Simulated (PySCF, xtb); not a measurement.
Protons, H atoms and electrons added to or taken from C=CC#N. Isolated molecules, 0 K electronic values unless said otherwise. One relaxed conformer stands for each flexible species; it need not be the lowest. Strings in code marks are SMILES.

Quantity: bond dissociation enthalpy (X–H) at 298 K, in kJ/mol. Enthalpy corrections at 298 K come from GFN2-xTB frequencies (xtb).

Level 1: B3LYP/6-311+G** // r2SCAN-D4/def2-TZVP (PySCF)
Level 2: BP86/6-31G* // r2SCAN-D4/def2-TZVP (PySCF)
Level 3: PBE/6-31G* // r2SCAN-D4/def2-TZVP (PySCF)
Level 4: SVWN5/6-31G* // r2SCAN-D4/def2-TZVP (PySCF)

| species | level 2 | level 3 | level 4 |
|---|---|---|---|
| H atom removed from C2: `N#C[C]=C` | 416.5 | 406.4 | 448.5 |
| H atom removed from C1: `N#C/C=[C]/[H]` | 472.3 | 462.1 | 513.1 |

**Question.** What does level 1 give for each?

**Answer.** 
- H atom removed from C2: `N#C[C]=C`: 421.8
- H atom removed from C1: `N#C/C=[C]/[H]`: 465.4
